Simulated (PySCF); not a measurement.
Basis-set dependence of excited states

Species: 1-pentyne, C5H8.
Structure used (PBE0-D3(BJ)/def2-SVP), in Å, numbered top down from 1:
```xyz
13
C5H8 angstrom
C      3.0153    0.0060   -0.3742
C      1.8298   -0.2357   -0.4290
C      0.3984   -0.5039   -0.4759
C     -0.4294    0.4262    0.4153
C     -1.9167    0.1250    0.3459
H      4.0670    0.2180   -0.3277
H      0.0515   -0.4211   -1.5212
H      0.2197   -1.5538   -0.1831
H     -0.0697    0.3367    1.4534
H     -0.2365    1.4694    0.1162
H     -2.1333   -0.9063    0.6679
H     -2.4930    0.8027    0.9929
H     -2.3021    0.2373   -0.6803
```

TDDFT with PBE0 (PySCF), vertical singlets, core orbitals frozen in the response, spherical d and f functions. Geometry: PBE0-D3(BJ)/def2-SVP, one conformer, isolated molecule.

```
      basis  functions  diffuse  S1 (eV)  S2 (eV)  S3 (eV)  S4 (eV)  S5 (eV)  LUMO (eV)  α (au)
     6-31G*         86       no     6.75     7.08     7.09     9.05     9.09       1.79    49.1
    6-31+G*        106      yes     6.53     6.78     6.80     7.14     7.16       0.56    56.2
   def2-SVP        110       no     6.70     7.01     7.03     8.38     8.39       1.36    51.7
aug-cc-pVDZ        187      yes     6.44     6.60     6.65     6.80     6.80      -0.06    62.5
  def2-TZVP        203       no     6.57     6.83     6.85     7.76     7.77       0.94    58.8
 def2-TZVPD        257      yes     6.50     6.73     6.76     7.01     7.02       0.30    62.4
```

Question: Compare the sets with the largest diffuse one.

Answer: States are compared by their number. Against the largest diffuse basis here (def2-TZVPD, itself not a converged limit), sets without diffuse functions differ by up to 0.25 eV in S1 and 2.07 eV in S5; the smaller diffuse sets differ by up to 0.06 and 0.21 eV. State by state, the largest deviation of a set without diffuse functions is S1 0.25, S2 0.35, S3 0.33, S4 2.04, S5 2.07 eV. The same number needn't mean the same state in each row. Against def2-TZVPD the polarisability deviates by -21% in 6-31G*, -10% in 6-31+G*, -17% in def2-SVP, 0% in aug-cc-pVDZ, -6% in def2-TZVP. A single + in a Pople set puts diffuse functions on heavy atoms only.

Wall time of the runs with 13 atoms in the input: TDDFT PBE0/6-31G*, 7.3 s; TDDFT PBE0/6-31+G*, 9.1 s; TDDFT PBE0/def2-SVP, 9.4 s; TDDFT PBE0/aug-cc-pVDZ, 20 s; TDDFT PBE0/def2-TZVP, 22 s; TDDFT PBE0/def2-TZVPD, 32 s. They ran on one thread (processor not recorded). This isn't a like-for-like benchmark.
